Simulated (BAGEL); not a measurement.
**[BPH5]− (SMILES [BH3-]P) at CASPT2(8,8)/def2-SV(P) (density fitting with svp-jkfit, 2 states averaged)**

Aim: the energy difference between two shapes of [BPH5]− at CASPT2(8,8)/def2-SV(P) (density fitting with svp-jkfit, 2 states averaged), from 2 runs. 

Program for the calculation: BAGEL 1.2.2.

5 further runs of the same task are left out: 1 that didn't finish, 4 set aside as unsound or not needed.

### Step 1. The system as given

The species is [BPH5]− (7 atoms), meant as a singlet with charge -1. SMILES: `[BH3-]P`. Geometry: relaxed at GFN2-xTB.

Bond lengths: B1–P2 1.992 Å, B1–H3 1.212 Å, B1–H4 1.212 Å, B1–H5 1.210 Å, P2–H6 1.385 Å, P2–H7 1.385 Å. Angles: B1–P2–H6 99.5°, B1–P2–H7 99.7°, P2–B1–H3 106.1°, P2–B1–H4 106.1°, P2–B1–H5 108.9°, H6–P2–H7 90.6°, H3–B1–H4 110.9°, H3–B1–H5 112.3°, H4–B1–H5 112.2°.

### Step 2. A single-point energy at CASPT2(8,8)/def2-SV(P) (density fitting with svp-jkfit, 2 states averaged)

The input, caspt2.json:

```json
{ "bagel": [

{
  "title": "molecule",
  "basis": "def2-sv_p_.json",
  "df_basis": "svp-jkfit",
  "angstrom": false,
  "geometry": [
    { "atom": "B", "xyz": [ -0.95642819, -0.98246861, -0.68755795 ] },
    { "atom": "P", "xyz": [  1.31804618,  0.56727689,  1.88090110 ] },
    { "atom": "H", "xyz": [ -2.99400648, -1.21741826,  0.32960603 ] },
    { "atom": "H", "xyz": [ -0.05170291, -3.02573498, -1.18550079 ] },
    { "atom": "H", "xyz": [ -1.05356011,  0.38843320, -2.51399715 ] },
    { "atom": "H", "xyz": [  0.41405789,  3.02265473,  1.83511304 ] },
    { "atom": "H", "xyz": [  3.32357472,  1.24727593,  0.34145461 ] }
  ]
},
{
  "title": "hf",
  "charge": -1
},
{
  "title": "casscf",
  "nstate": 2,
  "nact": 8,
  "nclosed": 9,
  "charge": -1,
  "maxiter": 200,
  "natocc": true
},
{
  "title": "print",
  "file": "orbitals.molden",
  "orbitals": true
},
{
  "title": "smith",
  "method": "caspt2",
  "ms": true,
  "xms": true,
  "sssr": true,
  "shift": 0.3,
  "ncore": 6
}

]}
```

The basis set def2-SV(P) is read from a file made from the Basis Set Exchange's data (not shown).

On the command line:

```bash
BAGEL_NUM_THREADS=1 BAGEL caspt2.json > caspt2.out
```

Standard output:

```text
* using 1 threads per process

  ===============================================================
  ===============================================================

  *** Geometry ***

  { "atom" : "B", "xyz" : [     -0.956428,     -0.982469,     -0.687558 ] },
  { "atom" : "P", "xyz" : [      1.318046,      0.567277,      1.880901 ] },
  { "atom" : "H", "xyz" : [     -2.994006,     -1.217418,      0.329606 ] },
  { "atom" : "H", "xyz" : [     -0.051703,     -3.025735,     -1.185501 ] },
  { "atom" : "H", "xyz" : [     -1.053560,      0.388433,     -2.513997 ] },
  { "atom" : "H", "xyz" : [      0.414058,      3.022655,      1.835113 ] },
  { "atom" : "H", "xyz" : [      3.323575,      1.247276,      0.341455 ] },

  Number of auxiliary basis functions:      293

[... 21 lines left out ...]
    * SCF iteration converged.
[... 1 line left out ...]
    * Permanent dipole moment:
[... 22 lines left out ...]
    * Second-order optimization converged. *
[... 12 lines left out ...]
     * ci vector, state   0, <S^2> = 0.0000
[... 5 lines left out ...]
     * ci vector, state   1, <S^2> = 0.0000
[... 38 lines left out ...]
    * Zeroth order energy : state  0       -1.9676621526
    * Zeroth order energy : state  1       -1.5608010783
[... 3 lines left out ...]
      ---- iteration ----

        0    -0.15621905     0.00704158      0.08
        1    -0.15758171     0.00103800      0.08
        2    -0.15761655     0.00017845      0.08
[... 11 lines of this table left out ...]
        6    -0.15076780     0.00000059      0.13

      -------------------

    * CASPT2 energy : state  0     -368.3940686777
        w/o shift correction       -368.3752604724
        reference weight              0.9410046385

    * CASPT2 energy : state  1     -368.1495073468
        w/o shift correction       -368.1305396343
        reference weight              0.9405340674

    * MS-CASPT2 Heff
           -368.3940686777       -0.0005789353
             -0.0005789353     -368.1495073468

    * MS-CASPT2 rotation matrix
             -0.9999971981        0.0023672199
             -0.0023672199       -0.9999971981

    * XMS-CASPT2 rotation matrix
              0.9999999834        0.0001823138
             -0.0001823138        0.9999999834

    * MS-CASPT2 energy : state  0     -368.3940700482
    * MS-CASPT2 energy : state  1     -368.1495059764

    * METHOD: SMITH                                4.36

  ===============================================================
```

Run time: 28 s. Hardware: 1 thread of Arm Neoverse V2, shared host; peak memory 0.37 GiB.

### Step 3. The distorted shape at the same level

The input, input.json:

```json
{ "bagel" : [

{
  "title" : "molecule",
  "basis" : "def2-sv_p_.json",
  "df_basis" : "svp-jkfit",
  "angstrom" : false,
  "geometry" : [
    { "atom" : "B", "xyz" : [ -1.04730512, -1.19360015, -0.74318015 ] },
    { "atom" : "P", "xyz" : [  1.41165565,  0.44813343,  1.80008508 ] },
    { "atom" : "H", "xyz" : [ -3.10661715, -1.10624189,  0.45834929 ] },
    { "atom" : "H", "xyz" : [ -0.02467604, -2.78542418, -1.17627325 ] },
    { "atom" : "H", "xyz" : [ -1.03406380,  0.20972181, -2.40772084 ] },
    { "atom" : "H", "xyz" : [  0.35364713,  3.09877290,  1.98170476 ] },
    { "atom" : "H", "xyz" : [  3.17909382,  0.86703658,  0.43506031 ] }
  ]
},
{ "title" : "hf", "charge" : -1 },
{ "title" : "casscf", "nstate" : 2, "nact" : 8, "nclosed" : 9, "charge" : -1, "maxiter" : 200, "natocc" : true },
{ "title" : "print", "file" : "orbitals.molden", "orbitals" : true },
{ "title" : "smith", "method" : "caspt2", "ms" : true, "xms" : true, "sssr" : true, "shift" : 0.3, "ncore" : 6 }

]}
```

The basis set def2-SV(P) is read from a file made from the Basis Set Exchange's data (not shown).

On the command line:

```bash
BAGEL_NUM_THREADS=1 BAGEL input.json > input.out
```

Standard output:

```text
* using 1 threads per process

  ===============================================================
  ===============================================================

  *** Geometry ***

  { "atom" : "B", "xyz" : [     -1.047305,     -1.193600,     -0.743180 ] },
  { "atom" : "P", "xyz" : [      1.411656,      0.448133,      1.800085 ] },
  { "atom" : "H", "xyz" : [     -3.106617,     -1.106242,      0.458349 ] },
  { "atom" : "H", "xyz" : [     -0.024676,     -2.785424,     -1.176273 ] },
  { "atom" : "H", "xyz" : [     -1.034064,      0.209722,     -2.407721 ] },
  { "atom" : "H", "xyz" : [      0.353647,      3.098773,      1.981705 ] },
  { "atom" : "H", "xyz" : [      3.179094,      0.867037,      0.435060 ] },

  Number of auxiliary basis functions:      293

[... 21 lines left out ...]
    * SCF iteration converged.
[... 1 line left out ...]
    * Permanent dipole moment:
[... 22 lines left out ...]
    * Second-order optimization converged. *
[... 12 lines left out ...]
     * ci vector, state   0, <S^2> = 0.0000
[... 5 lines left out ...]
     * ci vector, state   1, <S^2> = -0.0000
[... 38 lines left out ...]
    * Zeroth order energy : state  0       -1.8310993280
    * Zeroth order energy : state  1       -1.4572300952
[... 3 lines left out ...]
      ---- iteration ----

        0    -0.15053514     0.00729461      0.09
        1    -0.15192449     0.00111702      0.09
        2    -0.15196259     0.00018273      0.09
[... 11 lines of this table left out ...]
        6    -0.14739027     0.00000024      0.14

      -------------------

    * CASPT2 energy : state  0     -368.3284288182
        w/o shift correction       -368.3104845907
        reference weight              0.9435617133

    * CASPT2 energy : state  1     -368.1135473166
        w/o shift correction       -368.0952842436
        reference weight              0.9426164248

    * MS-CASPT2 Heff
           -368.3284288182        0.0016483448
              0.0016483448     -368.1135473166

    * MS-CASPT2 rotation matrix
             -0.9999705830       -0.0076702710
              0.0076702710       -0.9999705830

    * XMS-CASPT2 rotation matrix
              0.9999942063        0.0034040305
             -0.0034040305        0.9999942063

    * MS-CASPT2 energy : state  0     -368.3284414618
    * MS-CASPT2 energy : state  1     -368.1135346730

    * METHOD: SMITH                                4.44

  ===============================================================
```

It took 20 s on 1 thread of Arm Neoverse V2, shared host; peak memory 0.38 GiB.

### Step 4. Results

At CASPT2(8,8)/def2-SV(P) (density fitting with svp-jkfit, 2 states averaged), 6 core orbitals frozen:

```
                                                          quantity          value
                      first shape: energy of the lowest of 2 roots  -368.39407 Eh
    first shape: lowest excitation energy within this active space        6.65 eV
                  distorted shape: energy of the lowest of 2 roots  -368.32844 Eh
distorted shape: lowest excitation energy within this active space        5.85 eV
                            energy change with the atoms displaced       1.786 eV
```

In words: With the atoms displaced the energy rises by 1.79 eV (41 kcal/mol). The first shape isn't relaxed at this level, so the change isn't measured from a minimum. The orbitals (first shape) are averaged over several states, so each root lies above its own optimum (it can stand above Hartree-Fock), and forces and dipoles share that bias. For an anion, states without diffuse functions may be basis-held continuum. The orbitals (distorted shape) are averaged over several states, so each root lies above its own optimum (it can stand above Hartree-Fock), and forces and dipoles share that bias.
